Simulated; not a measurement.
Program: an electronic-structure code.

Input:

```yaml
crystal:
  periodic: [false, false, false]
  atoms:
    - { symbol: "N", position_ang: [-1.189248, 0.96603, -1.253896] }
    - { symbol: Al, position_ang: [0.089913, 0.957526, -0.02498] }
    - { symbol: Si, position_ang: [0.803792, -1.202846, 0.886216] }
    - { symbol: H, position_ang: [-1.658889, 0.143402, -1.616731] }
    - { symbol: H, position_ang: [-1.561602, 1.797894, -1.70023] }
    - { symbol: H, position_ang: [0.692387, 2.365308, 0.403853] }
    - { symbol: H, position_ang: [2.249691, -1.475312, 0.592506] }
    - { symbol: H, position_ang: [0.01356, -2.344706, 0.318528] }
    - { symbol: H, position_ang: [0.648896, -1.253496, 2.377533] }
basis:
  gaussian: { orbitals: def2-SVP }
hamiltonian:
  xc: pbe0
  dispersion: d4
neb:
  order_check: false
  images: 5
  f_tol: 0.5
  max_iterations: 8
  final_atoms:
    - { symbol: "N", position_ang: [-1.20473327, 0.96933955, -1.23832439] }
    - { symbol: Al, position_ang: [0.10771664, 0.95434329, -0.04526624] }
    - { symbol: Si, position_ang: [0.8055234, -1.20378138, 0.88362895] }
    - { symbol: H, position_ang: [-1.57688278, 1.80063374, -1.68563177] }
    - { symbol: H, position_ang: [-1.69705509, 0.14900127, -1.57578419] }
    - { symbol: H, position_ang: [0.74853212, 2.35627269, 0.34578417] }
    - { symbol: H, position_ang: [2.26744626, -1.45339385, 0.65939914] }
    - { symbol: H, position_ang: [0.05907736, -2.35305288, 0.27343548] }
    - { symbol: H, position_ang: [0.57887537, -1.26556243, 2.36555784] }
  initial_path:
    images:
      - { positions_ang: [[-1.189248, 0.96603, -1.253896], [0.089913, 0.957526, -0.02498], [0.803792, -1.202846, 0.886216], [-1.658889, 0.143402, -1.616731], [-1.561602, 1.797894, -1.70023], [0.692387, 2.365308, 0.403853], [2.249691, -1.475312, 0.592506], [0.01356, -2.344706, 0.318528], [0.648896, -1.253496, 2.377533]] }
      - { positions_ang: [[-1.17791632, 1.01449481, -1.28621426], [0.09411962, 0.97158969, -0.01160596], [0.78298253, -1.17825841, 0.84244594], [-1.79233194, 0.45514082, -1.39457636], [-1.40211657, 1.28093804, -1.7929024], [0.71184239, 2.35402482, 0.48797952], [2.24713555, -1.4163016, 0.58174933], [0.03431765, -2.27832606, 0.2207755], [0.59046709, -1.2495021, 2.3351477]] }
      - { positions_ang: [[-1.16658465, 1.06295961, -1.31853252], [0.09832624, 0.98565339, 0.00176807], [0.76217307, -1.15367082, 0.79867587], [-1.92577488, 0.76687964, -1.17242171], [-1.24263113, 0.76398208, -1.88557479], [0.73129777, 2.34274163, 0.57210604], [2.24458009, -1.35729121, 0.57099265], [0.0550753, -2.21194613, 0.123023], [0.53203819, -1.2455082, 2.29276239]] }
      - { positions_ang: [[-1.15525297, 1.11142442, -1.35085078], [0.10253285, 0.99971708, 0.01514211], [0.7413636, -1.12908322, 0.75490581], [-2.05921781, 1.07861847, -0.95026707], [-1.0831457, 0.24702612, -1.97824719], [0.75075316, 2.33145845, 0.65623256], [2.24202464, -1.29828081, 0.56023598], [0.07583295, -2.14556619, 0.0252705], [0.47360928, -1.2415143, 2.25037709]] }
      - { positions_ang: [[-1.17174641, 1.06406279, -1.31334198], [0.10426078, 0.98459248, -0.00499401], [0.7627502, -1.15398261, 0.79781352], [-1.89843947, 1.31929022, -1.19538864], [-1.28778216, 0.21435117, -1.84409286], [0.75001281, 2.33972986, 0.55274976], [2.25049851, -1.34998516, 0.59329037], [0.07024775, -2.21472842, 0.10799216], [0.50869798, -1.24953034, 2.28877067]] }
      - { positions_ang: [[-1.18823984, 1.01670117, -1.27583318], [0.10598871, 0.96946789, -0.02513013], [0.7841368, -1.17888199, 0.84072124], [-1.73766112, 1.55996198, -1.4405102], [-1.49241863, 0.18167622, -1.70993852], [0.74927246, 2.34800128, 0.44926697], [2.25897239, -1.40168951, 0.62634475], [0.06466255, -2.28389065, 0.19071382], [0.54378667, -1.25754639, 2.32716426]] }
      - { positions_ang: [[-1.20473327, 0.96933955, -1.23832439], [0.10771664, 0.95434329, -0.04526624], [0.8055234, -1.20378138, 0.88362895], [-1.57688278, 1.80063374, -1.68563177], [-1.69705509, 0.14900127, -1.57578419], [0.74853212, 2.35627269, 0.34578417], [2.26744626, -1.45339385, 0.65939914], [0.05907736, -2.35305288, 0.27343548], [0.57887537, -1.26556243, 2.36555784]] }
  n_images: 5
```

Run as:

```bash
$ dft run input.yaml --threads 1 --pin off --max-ram 2048MiB --backend cpu --events-out ev --progress --plain --runs-dir out
```

Problem. What does the program answer?

Solution. The program refused the input.

```
Error: YAML parse error: error: line 42 column 3: unknown field `n_images`, expected one of images, spring, climbing, order_check, relax_end_points, f_tol, exx_force_gate, max_iterations, max_displacement, density_extrapolation, optimiser, initial_path, freeze_fraction, magnetization_jump, magnetization_bend, levels_near_fermi, parallel_images, constraints, final_atoms
  --> <input>:42:3
   |
40 |       - { positions_ang: [[-1.18823984, 1.01670117, -1.27583318], […
41 |       - { positions_ang: [[-1.20473327, 0.96933955, -1.23832439], […
42 |   n_images: 5
   |   ^ unknown field `n_images`, expected one of images, spring, climbing, order_check, relax_end_points, f_tol, exx_force_gate, max_iterations, max_displacement, density_extrapolation, optimiser, initial_path, freeze_fraction, magnetization_jump, magnetization_bend, levels_near_fermi, parallel_images, constraints, final_atoms
```

The PBE0-D4/def2-SVP path search behind this (9 atoms in its input) lasted 0.03 s of wall time on one thread of Arm Neoverse V2. The host was shared, so the time is rough. The program was a development build.
